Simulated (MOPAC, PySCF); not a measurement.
C$_{3}$H$_{3}$N, SMILES `N#CC=C`, neutral singlet in the gas phase. 

Cartesian coordinates (Å):
```xyz
7

C     -1.0032    -0.3003    -0.1697
C      0.0590     0.4784     0.0422
C      1.3727    -0.0366     0.2005
N      2.4514    -0.4346     0.3324
H     -1.9885     0.1329    -0.2851
H     -0.9109    -1.3776    -0.2316
H     -0.0361     1.5582     0.1040
```
Charge 0, spin multiplicity 1.

All levels are single points at this geometry (r2SCAN-D4/def2-TZVP); Pople sets use spherical d functions. Orbital energies aren't observables, and empty levels follow the basis.

r2SCAN-D4/def2-TZVP in PySCF gives HOMO (eV) = -7.53.

**Question.** Estimate the HOMO (eV) from each of these levels: PBE-D3(BJ)/def2-TZVP in PySCF; B3LYP/6-311+G** in PySCF; B3LYP/6-31G* in PySCF; BP86/6-31G* in PySCF; SVWN5/6-31G* in PySCF; HF/6-31G* in PySCF; AM1 in MOPAC; PM7 in MOPAC.

**Answer.** 
```json
[
 {"level": "PBE-D3(BJ)/def2-TZVP in PySCF", "HOMO (eV)": "-7.32"},
 {"level": "B3LYP/6-311+G** in PySCF", "HOMO (eV)": "-8.24"},
 {"level": "B3LYP/6-31G* in PySCF", "HOMO (eV)": "-7.87"},
 {"level": "BP86/6-31G* in PySCF", "HOMO (eV)": "-7.08"},
 {"level": "SVWN5/6-31G* in PySCF", "HOMO (eV)": "-7.16"},
 {"level": "HF/6-31G* in PySCF", "HOMO (eV)": "-10.66"},
 {"level": "AM1 in MOPAC", "HOMO (eV)": "-10.89"},
 {"level": "PM7 in MOPAC", "HOMO (eV)": "-11.30"}
]
```
